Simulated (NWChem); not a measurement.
# Basis-set convergence for acetic acid (C$_{2}$H$_{4}$O$_{2}$)

```xyz
8

C      1.3546     0.3530     0.0000
C     -0.0705    -0.1387     0.0000
O     -0.9505     0.8870     0.0000
O     -0.4212    -1.2915     0.0000
H      2.0395    -0.5027     0.0000
H      1.5337     0.9818    -0.8857
H      1.5337     0.9818     0.8857
H     -1.8381     0.4890     0.0000
```
Charge 0, spin multiplicity 1.

All runs are NWChem calculations. The geometry was optimised at B3LYP/def2-SVP, a minimum by its harmonic frequencies. It is one conformer; others weren't searched.

Quantity: vertical ionisation energy at the level ΔPBE0 (Δ: difference of total energies, the cation a doublet at the parent's geometry with its hole in an orbital of symmetry a' (Cs labels); it is the state that the SCF runs reached, from PBE0 orbitals for Hartree-Fock references, and need not be the lowest).

The Pople sets run with spherical d functions. No SCF solution was tested for a lower state.

Relative cost: rough, from shared machines, SCF included, 3-21G = 1.

| basis | functions | vertical ionisation energy (eV) | relative cost |
|---|---|---|---|
| 3-21G | 44 | 10.45 | 1 |
| 6-31G* | 64 | (withheld) | under 3 |
| pcseg-1 | 76 | 10.77 | under 3 |
| cc-pVDZ | 76 | 10.44 | under 3 |
| 6-31+G* | 80 | 10.73 | under 3 |
| 6-311++G** | 116 | 10.73 | 4 |
| def2-SVPD | 118 | 10.77 | 6 |
| pcseg-2 | 176 | 10.67 | 10 |
| cc-pVTZ | 176 | (withheld) | 20 |
| def2-TZVPD | 190 | (withheld) | 20 |

### Question
What belongs in the gaps?

### Answer

- 6-31G*, vertical ionisation energy (eV): 10.50
- cc-pVTZ, vertical ionisation energy (eV): 10.59
- def2-TZVPD, vertical ionisation energy (eV): 10.65
